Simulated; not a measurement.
HLi, charge +1, doublet, at the geometry of the source list (a state made from the parent by changing its charge; the spin is typed, not shown lowest); the program with HF/cc-pVDZ.

Input for the program:
Input:
```yaml
crystal:
  periodic: [false, false, false]
  atoms:
    - {symbol: Li, position_ang: [0.00000000, 0.00000000, 0.82000000]}
    - {symbol: H, position_ang: [0.00000000, 0.00000000, -0.82000000]}
basis:
  gaussian:
    orbitals: cc-pVDZ
hamiltonian:
  xc: hf
total_charge: 1
magnetization: {spin_polarized: true, initial_magnetization: 1}
```

It wrote (shortened):

```
Functional definition: HF
204 factors; their error is unknown
mean field evaluation 1: about -210.1427 eV, gradient 3.1e0 eV
mean field evaluation 2: about -210.2830 eV, gradient 1.1e0 eV
mean field evaluation 4: about -210.2995 eV, gradient 7.5e-2 eV
mean field evaluation 8: about -210.1406 eV, gradient 3.1e0 eV
mean field -210.29951959 eV, -7.7283647987 hartree, gradient 6.6e-5 eV, S^2 0.750002; 0 other end points of the search recorded, 0 dependent functions left out
reference -210.29951959 eV, -7.7283647987 hartree; 2, 1 occupied and 17, 18 virtual orbitals, 204 factors
Total energy: -210.29951959 eV, -7.7283647987 hartree
```
